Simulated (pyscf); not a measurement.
AsH₂• + H₂O → HO–AsH₂ + H•, a substitution at O (doublet surface; H–O broken, As–O formed). Single points on ωB97X-D3(BJ)/def2-SVP structures (PySCF, gas phase). MP2 and CC: frozen core, UHF for open shells. ΔMP2 is the change of the MP2 total energy from the triple- to the quadruple-zeta basis. Energies in eV from the separated reactants.

Small-basis levels: PySCF, no dispersion term, spherical d functions. Open shells are spin-unrestricted. 

Quick HF/STO-3G single points give ΔE‡ = 2.40 eV and ΔE = +1.85 eV. What does CCSD(T)/def2-TZVPP + ΔMP2(QZVPP) give, and how far is the quick result from it?

CCSD(T)/def2-TZVPP + ΔMP2(QZVPP) gives ΔE‡ = 2.32 eV and ΔE = +1.89 eV. HF/STO-3G lies 0.08 eV over it in the barrier and 0.04 eV under it in the reaction energy, so on this step it holds to within 0.13 eV. CCSD(T)/def2-TZVPP + ΔMP2(QZVPP) has limits of its own. This is the saddle that the search found; another between the same sides may lie lower. The angle at the attacked O is 152°. The CCSD(T) − MP2 part came from the unnamed code, without density fitting, on the same reference. The frozen core leaves the outer d or s,p core shells of the metals and heavy elements correlated in the MP2 and CC values, and def2-TZVPP describes them poorly, which can shift differences by a few kcal/mol. In the def2 sets elements up to Kr have no core potential.
